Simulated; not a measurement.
We consider antifluorite Na2Se, described by HSE06-D3(BJ) (plane waves, PAW).

Settings: plane-wave cutoff 460 eV, 6×6×6 k mesh, Fermi–Dirac smearing 0.01 eV, scalar-relativistic PAW data made under PBE.

Equation-of-state points:

| V (Å³/atom) | E − E_lowest (meV/atom) | P (GPa) |
|---|---|---|
| 22.950 | 6.38 | 1.767 |
| 23.669 | 0.99 | 0.659 |
| 24.158 | 0.00 | 0.001 |
| 24.761 | 1.37 | -0.720 |
| 25.365 | 5.29 | -1.351 |

**Question.** Estimate the bulk modulus from the pressures at 23.669 and 24.761 Å³/atom, and compare it with a fit to all energies.

**Answer.** B = −V dP/dV. Between V = 23.669 and 24.761 Å³/atom, dP/dV = (-0.720 − (0.659))/(24.761 − 23.669) = -1.26 GPa per Å³/atom; at the midpoint 24.215 Å³/atom this gives B ≈ 30.6 GPa. The third-order Birch–Murnaghan fit gives V0 = 24.160 Å³/atom, B0 = 30.8 GPa, B′ = 4.3, which lies within 1 % of that estimate.

Note: the volume lies 8 % below that of the published cell.

Computed values are for the static lattice.
